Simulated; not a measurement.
Solid chlorine (orthorhombic molecular crystal, Cmce), treated with PBEsol-D3(BJ) (PAW).

Settings: plane-wave cutoff 520 eV, 10×10×4 k mesh (along the axes of the cell as run), Fermi–Dirac smearing 0.01 eV, scalar-relativistic PAW data made under PBE.

The cell is scaled about its equilibrium volume:

Shape and atoms are relaxed at each volume.

| V (Å³/atom) | P (GPa) | direct gap at Γ (eV) | c (Å) | a (Å) |
|---|---|---|---|---|
| 22.913 | 0.52 | 1.978 | 7.842 | 6.205 |
| 23.390 | 0.23 | 1.981 | 7.871 | 6.278 |
| 23.867 | -0.01 | 1.991 | 7.889 | 6.361 |
| 24.345 | -0.21 | 2.002 | 7.905 | 6.443 |
| 24.822 | -0.38 | 2.007 | 7.928 | 6.522 |

The gap at Γ widens slightly as the cell expands; departures of a few meV from a straight line are too small to interpret.
